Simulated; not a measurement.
1T (CdI2-type) TiSe₂ (undistorted form, which takes a superstructure on cooling), treated with r²SCAN+rVV10 (plane waves, PAW).

Rigid layers of the crystal as relaxed at this level are moved apart or together:

```json
[
 {"run": "1", "k mesh": "12×12×6", "layer repeat (Å)": "5.71", "energy against free layers (meV/Å²)": "-17.52", "gap on the mesh (eV)": "0.000"},
 {"run": "2", "k mesh": "12×12×6", "layer repeat (Å)": "5.86", "energy against free layers (meV/Å²)": "-20.41", "gap on the mesh (eV)": "0.000"},
 {"run": "3", "k mesh": "12×12×6", "layer repeat (Å)": "6.01", "energy against free layers (meV/Å²)": "-21.49", "gap on the mesh (eV)": "0.000"},
 {"run": "4", "k mesh": "12×12×6", "layer repeat (Å)": "6.21", "energy against free layers (meV/Å²)": "-21.33", "gap on the mesh (eV)": "0.000"},
 {"run": "5", "k mesh": "12×12×6", "layer repeat (Å)": "6.51", "energy against free layers (meV/Å²)": "-19.04", "gap on the mesh (eV)": "0.000"},
 {"run": "6", "k mesh": "12×12×6", "layer repeat (Å)": "7.01", "energy against free layers (meV/Å²)": "-13.86", "gap on the mesh (eV)": "0.000"},
 {"run": "7", "k mesh": "12×12×4", "layer repeat (Å)": "8.01", "energy against free layers (meV/Å²)": "-6.56", "gap on the mesh (eV)": "0.000"},
 {"run": "8", "k mesh": "12×12×4", "layer repeat (Å)": "10.01", "energy against free layers (meV/Å²)": "-1.98", "gap on the mesh (eV)": "0.000"}
]
```

The lowest energy of these points lies at a layer repeat of 6.01 Å.

Spin–orbit coupling is not included.
